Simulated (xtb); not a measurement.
**One shape, several levels: C3H3NS (SMILES N#CCC=S)**

We compute a comparison of 3 runs (GFN2-xTB, GFN0-xTB, GFN1-xTB) of C3H3NS. 

The calculation is run with xtb 6.7.1.

9 further runs of the same task are left out: 9 set aside as unsound or not needed.

## Step 1: The system as given

C3H3NS: 8 atoms, total charge 0, spin state singlet. SMILES: `N#CCC=S`. One bond was lengthened or shortened from a relaxed shape.

Bond lengths: N1–C2 1.485 Å, C2–C3 1.441 Å, C3–C4 1.497 Å, C4–S5 1.612 Å, C3–H6 1.097 Å, C3–H7 1.096 Å, C4–H8 1.086 Å. Angles: N1–C2–C3 178.8°, C2–C3–C4 112.4°, C3–C4–S5 123.1°, C2–C3–H6 109.1°, C2–C3–H7 109.3°, C4–C3–H6 109.5°, C4–C3–H7 109.7°, C3–C4–H8 116.8°, S5–C4–H8 120.1°, H6–C3–H7 106.6°.

## Step 2: Energy and gradient at GFN2-xTB (run 1)

.CHRG reads:

```
0
```

.UHF reads:

```
0
```

coord reads:

```
$coord
     -0.431981943459     -4.319347003057      3.278928049526  n
      0.126025835251     -1.901253453986      1.969604847914  c
      0.633360607930      0.429440261821      0.654733410399  c
     -0.749578764594      0.602482483053     -1.806804942277  c
     -0.604636770835      3.039511087893     -3.628992255209  s
      2.672034945698      0.585701715067      0.316132283389  h
      0.108734841211      2.026202145346      1.865594322014  h
     -1.882734137965     -1.020716668955     -2.347058744046  h
$end
```

On the command line:

```
xtb coord --grad | tee run.log
```

The program printed:

```text
* xtb version 6.7.1
[...]
          :  # basis functions                  29          :
[...]
          :  # electrons                        26          :
[...]
          :  Hamiltonian                  GFN2-xTB          :
[...]
          :  net charge                          0          :
          :  unpaired electrons                  0          :
[...]
   *** convergence criteria satisfied after 12 iterations ***
[...]
         ::                     SUMMARY                     ::
         :::::::::::::::::::::::::::::::::::::::::::::::::::::
         :: total energy             -13.898450575010 Eh    ::
         :: gradient norm              0.397294891727 Eh/a0 ::
         :: HOMO-LUMO gap              1.419230270969 eV    ::
         ::.................................................::
         :: SCC energy               -14.027185713638 Eh    ::
         :: -> isotropic ES            0.013553440435 Eh    ::
         :: -> anisotropic ES          0.001536967969 Eh    ::
         :: -> anisotropic XC          0.022095077558 Eh    ::
         :: -> dispersion             -0.004474541479 Eh    ::
         :: repulsion energy           0.128735138629 Eh    ::
         :: add. restraining           0.000000000000 Eh    ::
         :: total charge              -0.000000000000 e     ::
         :::::::::::::::::::::::::::::::::::::::::::::::::::::
[...]
        13        2.0000           -0.3900487             -10.6138 (HOMO)
        14                         -0.3378930              -9.1945 (LUMO)
[...]
     #   Z          covCN         q      C6AA      α(0)
     1   7 n        0.905    -0.217    25.760     7.344
     2   6 c        1.894     0.043    30.008     8.847
     3   6 c        3.849    -0.037    21.196     6.548
     4   6 c        2.888     0.062    26.601     8.456
     5  16 s        1.022    -0.163   146.016    20.437
     6   1 h        0.924     0.121     1.605     1.981
     7   1 h        0.924     0.120     1.610     1.985
     8   1 h        0.925     0.070     2.088     2.260
[...]
     #   Z sym  total        # sym  WBO       # sym  WBO       # sym  WBO
 ---------------------------------------------------------------------------
     1   7 n    2.888 --     2 c    2.706
     2   6 c    3.870 --     1 n    2.706     3 c    1.098
     3   6 c    3.995 --     2 c    1.098     4 c    1.011     7 h    0.895
                             6 h    0.892
     4   6 c    3.962 --     5 s    1.912     3 c    1.011     8 h    0.966
     5  16 s    2.032 --     4 c    1.912
     6   1 h    0.985 --     3 c    0.892
     7   1 h    0.986 --     3 c    0.895
     8   1 h    0.995 --     4 c    0.966
 ---------------------------------------------------------------------------
[...]
molecular dipole:
                 x           y           z       tot (Debye)
 q only:        0.333       0.622      -0.070
   full:        0.402       0.863      -0.194       2.469
molecular quadrupole (traceless):
[...]
          | TOTAL ENERGY              -13.898450575010 Eh   |
          | GRADIENT NORM               0.397294891727 Eh/α |
          | HOMO-LUMO GAP               1.419230270969 eV   |
           -------------------------------------------------
[...]
```

Standard error:

```text
normal termination of xtb
```

Wall time 0.029 s (1 thread of Intel Xeon Platinum 8488C (Sapphire Rapids), shared host).

## Step 3: Energy and forces at GFN0-xTB (run 2)

coord is that of step 2.

On the command line:

```
xtb coord --gfn0 --grad > coord.out 2> xtb.err
```

The program printed, shortened:

```text
* xtb version 6.7.1
[...]
          :  # basis functions                  32          :
[...]
          :  # electrons                        26          :
[...]
 Zeroth order Hamiltonian       ...        0 min,  0.000 sec ( 11.497%)
[...]
         ::                     SUMMARY                     ::
         :::::::::::::::::::::::::::::::::::::::::::::::::::::
         :: total energy             -14.024974320891 Eh    ::
         :: gradient norm              0.310527778061 Eh/a0 ::
         :: HOMO-LUMO gap              2.036121260166 eV    ::
         ::.................................................::
         :: H0 energy                -14.101855444701 Eh    ::
         :: repulsion energy           0.130283832043 Eh    ::
         :: electrostat energy        -0.044814909214 Eh    ::
         :: -> Gsolv                   0.000000000000 Eh    ::
         ::    -> Gsasa                0.000000000000 Eh    ::
         ::    -> Gshift               0.000000000000 Eh    ::
         :: dispersion energy         -0.002034984474 Eh    ::
         :: short-range corr.         -0.006552814546 Eh    ::
         :: add. restraining           0.000000000000 Eh    ::
         :: total charge              -0.000000000000 e     ::
         :::::::::::::::::::::::::::::::::::::::::::::::::::::
[...]
        13        2.0000           -0.3983115             -10.8386 (HOMO)
        14                         -0.3234854              -8.8025 (LUMO)
[...]
     #   Z sym  total        # sym  WBO       # sym  WBO       # sym  WBO
 ---------------------------------------------------------------------------
     1   7 n    2.368 --     2 c    2.214
     2   6 c    3.461 --     1 n    2.214     3 c    1.103
     3   6 c    3.966 --     2 c    1.103     4 c    0.953     7 h    0.903
                             6 h    0.900
     4   6 c    3.886 --     5 s    1.889     8 h    0.964     3 c    0.953
     5  16 s    2.022 --     4 c    1.889
     6   1 h    0.989 --     3 c    0.900
     7   1 h    0.989 --     3 c    0.903
     8   1 h    0.991 --     4 c    0.964
 ---------------------------------------------------------------------------
[...]
          | TOTAL ENERGY              -14.024974320891 Eh   |
          | GRADIENT NORM               0.310527778061 Eh/α |
          | HOMO-LUMO GAP               2.036121260166 eV   |
           -------------------------------------------------
[...]
```

Standard error:

```text
normal termination of xtb
```

It took 0.03 s on 1 thread of Intel Xeon Platinum 8488C (Sapphire Rapids), shared host.

## Step 4: Energy and gradient at GFN1-xTB (run 3)

.CHRG is that of step 2.

.UHF is that of step 2.

input.xyz reads:

```xyz
8
start
N     -0.22859500    -2.28570000     1.73513400
C      0.06669000    -1.00610000     1.04227000
C      0.33516000     0.22725000     0.34647000
C     -0.39666000     0.31882000    -0.95612000
S     -0.31996000     1.60844000    -1.92038000
H      1.41398000     0.30994000     0.16729000
H      0.05754000     1.07222000     0.98723000
H     -0.99630000    -0.54014000    -1.24201000
```

On the command line:

```
xtb --gfn 1 --grad -- input.xyz | tee out.txt
```

The program printed:

```text
* xtb version 6.7.1
[...]
          :  # basis functions                  32          :
[...]
          :  # electrons                        26          :
[...]
          :  Hamiltonian                  GFN1-xTB          :
[...]
          :  net charge                          0          :
          :  unpaired electrons                  0          :
[...]
   *** convergence criteria satisfied after 12 iterations ***
[...]
         ::                     SUMMARY                     ::
         :::::::::::::::::::::::::::::::::::::::::::::::::::::
         :: total energy             -14.617676755976 Eh    ::
         :: gradient norm              0.393696507062 Eh/a0 ::
         :: HOMO-LUMO gap              2.096277763425 eV    ::
         ::.................................................::
         :: SCC energy               -14.739647262532 Eh    ::
         :: -> electrostatic           0.022214713431 Eh    ::
         :: repulsion energy           0.124774124790 Eh    ::
         :: dispersion energy         -0.002803618234 Eh    ::
         :: halogen bond corr.         0.000000000000 Eh    ::
         :: add. restraining           0.000000000000 Eh    ::
         :: total charge               0.000000000000 e     ::
         :::::::::::::::::::::::::::::::::::::::::::::::::::::
[...]
        13        2.0000           -0.4153377             -11.3019 (HOMO)
        14                         -0.3383009              -9.2056 (LUMO)
[...]
     #   Z sym  total        # sym  WBO       # sym  WBO       # sym  WBO
 ---------------------------------------------------------------------------
     1   7 N    2.952 --     2 C    2.779
     2   6 C    3.931 --     1 N    2.779     3 C    1.087
     3   6 C    3.996 --     2 C    1.087     4 C    0.989     7 H    0.918
                             6 H    0.915
     4   6 C    3.965 --     5 S    1.933     3 C    0.989     8 H    0.976
     5  16 S    2.063 --     4 C    1.933
     6   1 H    1.014 --     3 C    0.915
     7   1 H    1.015 --     3 C    0.918
     8   1 H    1.014 --     4 C    0.976
 ---------------------------------------------------------------------------
[...]
          | TOTAL ENERGY              -14.617676755976 Eh   |
          | GRADIENT NORM               0.393696507062 Eh/α |
          | HOMO-LUMO GAP               2.096277763425 eV   |
           -------------------------------------------------
[...]
```

Standard error:

```text
normal termination of xtb
```

Wall time 0.03 s (1 thread of Intel Xeon Platinum 8488C (Sapphire Rapids), shared host).

## Step 5: Overview of the runs

```
run     level  energy (Eh)  dipole moment (D)  HOMO energy (eV)  LUMO energy (eV)  wall time
  1  GFN2-xTB   -13.898451               2.47            -10.61             -9.19    0.029 s
  2  GFN0-xTB   -14.024974               8.64            -10.84             -8.80     0.03 s
  3  GFN1-xTB   -14.617677               3.06            -11.30             -9.21     0.03 s
```

## Step 6: Outcome

| quantity | value |
| --- | --- |
| run 3: total energy | -14.61768 Eh |
| run 3: dipole moment | 3.06 D |
| run 3: HOMO energy | -11.30 eV |
| run 3: LUMO energy | -9.21 eV |
| run 3: HOMO–LUMO gap | 2.10 eV |
| run 3: dispersion energy | -7.36 kJ/mol |
| run 3: largest force on an atom | 14.382 eV/Å |

The dipole moment (its size) runs from 2.47 D (GFN2-xTB) to 8.64 D (GFN0-xTB). The HOMO–LUMO gap runs from 1.42 eV (GFN2-xTB) to 2.10 eV (GFN1-xTB). Force-field and semi-empirical energies have zeros of their own, so their totals don't compare. All runs together took 0.089 s, the longest 0.03 s.
